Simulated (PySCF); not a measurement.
A species of formula C4H5Cl has this rotational fingerprint, computed with PySCF, PBE0-D3(BJ)/def2-SVP geometry optimisation, gas phase:

```
Rotational constants : A = 5926, B = 2960, C = 2099 MHz
Dipole components    : |μa| = 1.14 D, |μb| = 1.37 D, |μc| = 0.46 D
Inertial defect      : -15.21 u·Å²
κ                    : -0.55
```

Question: Which structure is it? (One computed conformer of each.)
A. `C#C[C@@H](Cl)C` (3-chloro-1-butyne)
B. `[Cl:1][CH2:2][C:3]1=[CH:4][CH2:5]1` with Cl1–C2–C3–C4 0°
C. `[CH2:1]=[C:2]=[CH:3][CH2:4][Cl:5]` with C2–C3–C4–Cl5 121°
D. `C(=C1CC1)Cl`

Answer: A. It is C#C[C@H](C)Cl, an asymmetric top, point group C1. The candidates at the same level (rigid rotor, commonest isotopes):

```json
{"SMILES": "ClCC1=CC1", "A (MHz)": "14041", "B (MHz)": "2056", "C (MHz)": "1836", "μa (D)": "0.92", "μb (D)": "0.87", "μc (D)": "0.00", "Δ (u·Å²)": "-6.58", "point group": "Cs", "rotor": "near-prolate asymmetric top"}
{"SMILES": "C#C[C@H](C)Cl", "A (MHz)": "5926", "B (MHz)": "2960", "C (MHz)": "2099", "μa (D)": "1.14", "μb (D)": "1.37", "μc (D)": "0.46", "Δ (u·Å²)": "-15.21", "point group": "C1", "rotor": "asymmetric top"}
{"SMILES": "ClC=C1CC1", "A (MHz)": "14354", "B (MHz)": "2047", "C (MHz)": "1836", "μa (D)": "1.75", "μb (D)": "0.43", "μc (D)": "0.00", "Δ (u·Å²)": "-6.82", "point group": "Cs", "rotor": "near-prolate asymmetric top"}
{"SMILES": "C=C=CCCl", "A (MHz)": "16292", "B (MHz)": "1573", "C (MHz)": "1535", "μa (D)": "1.68", "μb (D)": "0.90", "μc (D)": "0.52", "Δ (u·Å²)": "-23.06", "point group": "C1", "rotor": "near-prolate asymmetric top"}
```

`C=C=CCCl` has A 175 % too high; `ClCC1=CC1` has A 137 % too high; `ClC=C1CC1` has A 142 % too high. No structure here is proved a minimum.

Timing: 4 timed runs behind this (PBE0-D3(BJ)/def2-SVP geometry optimisation; inputs of 10 atoms) took 8.5 to 30 s of wall time each, on one thread of Arm Neoverse V1 (where recorded). Some hosts were shared, so the times are rough.
